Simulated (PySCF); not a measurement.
**Atomic charges against the basis set**

Species: ethylisocyanate, C3H5NO.
Geometry (PBE0-D3(BJ)/def2-SVP, Å), atoms numbered from 1 in this order:
```
atom  x, y, z in Å
C1    -1.1105   -0.3791    0.0674
C2    -0.1614    0.8052    0.0113
N3     1.2070    0.4299   -0.1243
C4     2.0057   -0.4600   -0.1381
O5     2.8654   -1.2573   -0.1681
H6    -2.1492   -0.0331    0.1761
H7    -1.0440   -0.9797   -0.8523
H8    -0.8751   -1.0314    0.9221
H9    -0.4237    1.4649   -0.8324
H10   -0.2646    1.4218    0.9203
```

PBE0 throughout (PySCF), one geometry, spherical d and f functions. Isolated species at its PBE0-D3(BJ)/def2-SVP geometry (one conformer only). Atoms taken as equivalent share a column and are averaged.

Mulliken charges (e):

| basis | functions | C1 | C2 | N3 | C4 | O5 | H6/H7/H8 | H9/H10 |
| --- | --- | --- | --- | --- | --- | --- | --- | --- |
| pcSseg-0 | 55 | -0.689 | -0.207 | -0.597 | +0.762 | -0.542 | +0.246 | +0.268 |
| cc-pVDZ | 95 | -0.116 | +0.040 | -0.280 | +0.251 | -0.196 | +0.058 | +0.064 |
| aug-cc-pVDZ | 160 | +0.430 | +0.816 | -0.061 | +0.015 | -0.380 | -0.108 | -0.248 |
| cc-pVTZ | 220 | -0.307 | -0.032 | -0.157 | +0.224 | -0.254 | +0.108 | +0.101 |
| IGLO-III | 225 | -0.359 | -0.094 | -0.355 | +0.562 | -0.404 | +0.126 | +0.136 |

IAO charges (e):

```
      basis  functions      C1      C2      N3      C4      O5  H6/H7/H8  H9/H10
   pcSseg-0         55  -0.437  -0.153  -0.278  +0.440  -0.356    +0.153  +0.163
    cc-pVDZ         95  -0.418  -0.127  -0.312  +0.492  -0.378    +0.145  +0.153
aug-cc-pVDZ        160  -0.429  -0.131  -0.316  +0.506  -0.395    +0.150  +0.158
    cc-pVTZ        220  -0.433  -0.132  -0.318  +0.510  -0.394    +0.151  +0.157
   IGLO-III        225  -0.433  -0.134  -0.318  +0.511  -0.397    +0.151  +0.159
```

Hirshfeld charges (e):

```json
{"basis": "pcSseg-0", "functions": "55", "C1": "-0.102", "C2": "+0.018", "N3": "-0.137", "C4": "+0.213", "O5": "-0.211", "H6/H7/H8": "+0.042", "H9/H10": "+0.046"}
{"basis": "cc-pVDZ", "functions": "95", "C1": "-0.109", "C2": "+0.008", "N3": "-0.136", "C4": "+0.212", "O5": "-0.204", "H6/H7/H8": "+0.044", "H9/H10": "+0.048"}
{"basis": "aug-cc-pVDZ", "functions": "160", "C1": "-0.120", "C2": "-0.004", "N3": "-0.144", "C4": "+0.225", "O5": "-0.217", "H6/H7/H8": "+0.050", "H9/H10": "+0.055"}
{"basis": "cc-pVTZ", "functions": "220", "C1": "-0.117", "C2": "-0.001", "N3": "-0.142", "C4": "+0.226", "O5": "-0.216", "H6/H7/H8": "+0.048", "H9/H10": "+0.053"}
{"basis": "IGLO-III", "functions": "225", "C1": "-0.119", "C2": "-0.004", "N3": "-0.144", "C4": "+0.226", "O5": "-0.218", "H6/H7/H8": "+0.050", "H9/H10": "+0.055"}
```

ESP-fitted charges (e):

```csv
basis,functions,C1,C2,N3,C4,O5,H6/H7/H8,H9/H10
pcSseg-0,55,-0.477,+0.510,-0.754,+0.877,-0.527,+0.126,-0.002
cc-pVDZ,95,-0.371,+0.378,-0.513,+0.573,-0.379,+0.100,+0.005
aug-cc-pVDZ,160,-0.415,+0.381,-0.535,+0.625,-0.418,+0.113,+0.011
cc-pVTZ,220,-0.408,+0.386,-0.523,+0.598,-0.399,+0.111,+0.007
IGLO-III,225,-0.412,+0.394,-0.531,+0.609,-0.410,+0.112,+0.007
```

Some averages cover members that differ in this geometry, most widely: H6/H7/H8, Mulliken in aug-cc-pVDZ -0.140 to -0.088; H6/H7/H8, ESP-fitted in IGLO-III +0.093 to +0.122; H6/H7/H8, ESP-fitted in aug-cc-pVDZ +0.095 to +0.123; H6/H7/H8, ESP-fitted in cc-pVTZ +0.093 to +0.120 e.

**Question.** Which scheme is steadiest as the basis changes?

**Answer.** Largest range over the bases for any column: Hirshfeld 0.02 e, IAO 0.07 e, ESP-fitted 0.30 e, Mulliken 1.12 e. Hirshfeld charges move least and Mulliken charges most, counted in e.

**Question.** How much do the charges still move between the two largest bases, cc-pVTZ and IGLO-III?

**Answer.** At most, over all atoms: Mulliken 0.337 e, IAO 0.003 e, Hirshfeld 0.004 e, ESP-fitted 0.011 e.

**Question.** What do the same runs give for the total energy, the frontier levels and the dipole moment?

**Answer.** 
```
      basis  energy (Eh)  HOMO (eV)  LUMO (eV)  μ (D)
   pcSseg-0    -246.4384      -7.92       1.06   3.57
    cc-pVDZ    -247.0366      -7.70       1.28   3.04
aug-cc-pVDZ    -247.0531      -7.97      -0.23   3.28
    cc-pVTZ    -247.1094      -7.91       0.85   3.17
   IGLO-III    -247.1209      -8.00       0.46   3.27
```

The dipole is fixed by the density alone, so its range of 0.53 D shows that the density itself changes with the basis, not only its division among atoms.

Wall-clock times with 10 atoms in the input: PBE0/pcSseg-0 NMR shielding, 3.3 s; PBE0/cc-pVDZ NMR shielding, 6.3 s; PBE0/aug-cc-pVDZ NMR shielding, 11 s; PBE0/IGLO-III NMR shielding, 16 s; PBE0/cc-pVTZ NMR shielding, 17 s. They ran on one thread of Arm Neoverse V1. Each time covers all that its run computed. The hosts were shared with other jobs.
